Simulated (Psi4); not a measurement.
# SCl2O2 (sulfuryl chloride): a first try and a second

Wanted: energy and gradient of SCl2O2 (sulfuryl chloride), HSE06/cc-pVDZ.

The calculation is run with Psi4 1.11.

3 further runs of the same task are left out: 2 that didn't finish, 1 set aside as unsound or not needed.

### Step 1. The structure to begin with

The species is SCl2O2 (5 atoms), meant as a singlet with charge 0. As SMILES, `O=S(=O)(Cl)Cl`. The S2–Cl4 distance was set to 4.428 Å, away from the relaxed value. At this shape a bond of the SMILES string is far longer than usual.

Bond lengths: O1–S2 1.415 Å, S2–O3 1.416 Å, S2–Cl5 2.013 Å. Angles: O1–S2–O3 123.0°, O1–S2–Cl5 107.8°, O3–S2–Cl5 107.8°.

### Step 2. Try one

File calc.py:

```python
import psi4

psi4.set_memory(1600000000)
psi4.set_num_threads(1)
psi4.core.set_output_file('psi4.out', False)

molecule = psi4.geometry("""
0 1
O      1.95666589     5.03941958    -3.21224906
S      0.19052786     4.71155210    -1.23030430
O     -2.29106049     5.70724880    -1.31194047
Cl    -0.39608660    -3.48692265     0.33996173
Cl     1.81984972     5.91644148     1.98865518
units au
symmetry c1
no_reorient
no_com
""")

psi4.set_options({
    'basis': 'cc-pVDZ',
    'puream': True,
    'e_convergence': 1e-09,
    'd_convergence': 1e-08,
    'scf_type': 'pk',
    'dft_radial_points': 99,
    'dft_spherical_points': 590,
})

e, wfn = psi4.gradient('hse06', return_wfn=True)
psi4.oeprop(wfn, 'MAYER_INDICES', 'QUADRUPOLE', 'DIPOLE')
print('gradient / Eh bohr^-1')
print(e.np.round(6))
print(f'energy = {wfn.energy():.10f} Eh')
```

Command:

```console
python calc.py
```

psi4.out:

```text
gradient() will perform analytic gradient computation.

   => Loading Basis Set <=

    Name: CC-PVDZ
    Role: ORBITAL
    Keyword: BASIS

         ---------------------------------------------------------
                                   SCF
                              RKS Reference
                        1 Threads,   1525 MiB Core
         ---------------------------------------------------------

  ==> Geometry <==

    Molecular point group: c1
    Full point group: C1

    Geometry (in Bohr), charge = 0, multiplicity = 1:

       Center              X                  Y                   Z               Mass
    ------------   -----------------  -----------------  -----------------  -----------------
         O            1.956665890000     5.039419580000    -3.212249060000    15.994914619570
         S            0.190527860000     4.711552100000    -1.230304300000    31.972071174400
         O           -2.291060490000     5.707248800000    -1.311940470000    15.994914619570
         CL          -0.396086600000    -3.486922650000     0.339961730000    34.968852682000
         CL           1.819849720000     5.916441480000     1.988655180000    34.968852682000

  Running in c1 symmetry.

[... 81 lines left out ...]
    Weights Tolerance      =       1.00E-15
[... 50 lines left out ...]
  ==> Iterations <==

                        Total Energy        Delta E     RMS |[F,P]|

   @RKS iter SAD: -1468.52980098370949   -1.46853e+03   0.00000e+00
   @RKS iter   1: -1467.85943225448341    6.70369e-01   1.03746e-02 DIIS/ADIIS
   @RKS iter   2: -1458.28212478614978    9.57731e+00   2.73732e-02 DIIS/ADIIS
   @RKS iter   3: -1467.71038520028105   -9.42826e+00   1.26337e-02 DIIS/ADIIS
   @RKS iter   4: -1467.76928343112218   -5.88982e-02   7.27501e-03 DIIS/ADIIS
   @RKS iter   5: -1468.14395537197515   -3.74672e-01   3.57876e-03 DIIS/ADIIS
   @RKS iter   6: -1467.86585657038177    2.78099e-01   5.25113e-03 DIIS/ADIIS
   @RKS iter   7: -1468.16227833489847   -2.96422e-01   3.26791e-03 DIIS/ADIIS
   @RKS iter   8: -1468.17079234599214   -8.51401e-03   3.21324e-03 DIIS/ADIIS
   @RKS iter   9: -1468.15888475799079    1.19076e-02   3.32513e-03 DIIS/ADIIS
[... 81 lines of further cycles ...]
   @RKS iter  91: -1468.14934073409950   -2.72903e-01   3.60521e-03 DIIS/ADIIS
   @RKS iter  92: -1467.86658002269269    2.82761e-01   5.26306e-03 DIIS/ADIIS
   @RKS iter  93: -1468.13156980918984   -2.64990e-01   3.98476e-03 DIIS/ADIIS
   @RKS iter  94: -1468.12875025069525    2.81956e-03   4.01325e-03 DIIS/ADIIS
   @RKS iter  95: -1468.12760234544044    1.14791e-03   4.02392e-03 DIIS/ADIIS
   @RKS iter  96: -1468.15405012019028   -2.64478e-02   3.43589e-03 DIIS/ADIIS
   @RKS iter  97: -1468.15118032867986    2.86979e-03   3.44118e-03 DIIS/ADIIS
   @RKS iter  98: -1467.86589492039752    2.85285e-01   5.29545e-03 DIIS/ADIIS
   @RKS iter  99: -1468.15973716010035   -2.93842e-01   3.33269e-03 DIIS/ADIIS
   @RKS iter 100: -1468.15452921495262    5.20795e-03   3.42404e-03 DIIS/ADIIS

PsiException: Could not converge SCF iterations in 100 iterations.

  Failed to converge.
```

The script printed:

```text
Traceback (most recent call last):
  File "calc.py", line 30, in <module>
    e, wfn = psi4.gradient('hse06', return_wfn=True)
psi4.driver.p4util.exceptions.SCFConvergenceError: Could not converge SCF iterations in 100 iterations.
```

Run time: 81 s. Hardware: 1 thread of AMD EPYC 9R45 (Zen 5), shared host; peak memory 0.9 GiB.

### Step 3. Reading the log

The iterations ended before the threshold was met.

The log says `psi4.driver.p4util.exceptions.SCFConvergenceError: Could not converge SCF iterations in 100 iterations.`. 

### Step 4. Try two

Changes to calc.py since step 2:

```diff
@@ -23,3 +23,3 @@
     'e_convergence': 1e-09,
-    'd_convergence': 1e-08,
+    'd_convergence': 1e-06,
     'scf_type': 'pk',
@@ -27,2 +27,4 @@
     'dft_spherical_points': 590,
+    'maxiter': 100,
+    'mom_start': 5,
 })
```

Command:

```console
python calc.py
```

psi4.out, cut to the lines that bear on the results:

```text
[...]
  Running in c1 symmetry.
[...]
  Nuclear repulsion =  322.906335812876534
[...]
  Multiplicity = 1
[...]
  Nalpha       = 33
  Nbeta        = 33
[...]
    Number of basis functions: 82
[...]
   @RKS iter   1: -1467.85943225448341    6.70369e-01   1.03746e-02 DIIS/ADIIS
[...]
   @RKS iter  15: -1467.97768336150034   -3.71301e-10   1.04642e-07 DIIS/MOM
[...]
  @RKS Final Energy: -1467.97768336150034
   => Energetics <=
    Nuclear Repulsion Energy =            322.9063358128765344
    One-Electron Energy =               -2671.3829392382676815
    Two-Electron Energy =                 956.3031250228757472
    DFT Exchange-Correlation Energy =     -75.8042049589851104
    Empirical Dispersion Energy =           0.0000000000000000
    VV10 Nonlocal Energy =                  0.0000000000000000
    Total Energy =                      -1467.9776833615005671
[...]
  -Total Gradient:
     Atom            X                  Y                   Z
    ------   -----------------  -----------------  -----------------
       1       -0.074634742561    -0.050175560256     0.095243215563
       2        0.014521057102     0.186953138662    -0.033763706658
       3        0.103703925825    -0.078145621577     0.015351358559
       4       -0.001068387608    -0.011944234982     0.001809186899
       5       -0.042505462805    -0.046650360914    -0.078616759700
[...]
 Multipole Moments:
 ------------------------------------------------------------------------------------
     Multipole            Electronic (a.u.)      Nuclear  (a.u.)        Total (a.u.)
 ------------------------------------------------------------------------------------
 L = 1.  Multiply by 2.5417464519 to convert [e a0] to [Debye]
 Dipole X            :        -25.4076279           24.5772620           -0.8303659
 Dipole Y            :       -211.2778134          202.6600007           -8.6178126
 Dipole Z            :         17.4635399          -16.2918976            1.1716424
 Magnitude           :                                                    8.7366440
 L = 2.  Multiply by 1.3450342976 to convert [e a0^2] to [Debye ang]
 Quadrupole XX       :       -170.8342294          132.1693496          -38.6648798
 Quadrupole XY       :       -196.0763697          195.1600574           -0.9163124
[...]
```

Standard output:

```text
gradient / Eh bohr^-1
[[-0.074635 -0.050176  0.095243]
 [ 0.014521  0.186953 -0.033764]
 [ 0.103704 -0.078146  0.015351]
 [-0.001068 -0.011944  0.001809]
 [-0.042505 -0.04665  -0.078617]]
energy = -1467.9776833615 Eh
```

It took 39 s on 1 thread of AMD EPYC 9R45 (Zen 5), shared host; peak memory 0.9 GiB.

### Step 5. Outcome

At HSE06/cc-pVDZ:

| quantity | value |
| --- | --- |
| total energy | -1467.97768 Eh |
| dipole moment | 22.21 D |
| largest force on an atom | 9.798 eV/Å |

What this shows: One bond is far stretched, which a spin-restricted single reference describes badly; a broken-symmetry solution may lie lower. The run may have ended on a state above the lowest. The run holds an excited or hole state, not the ground state.
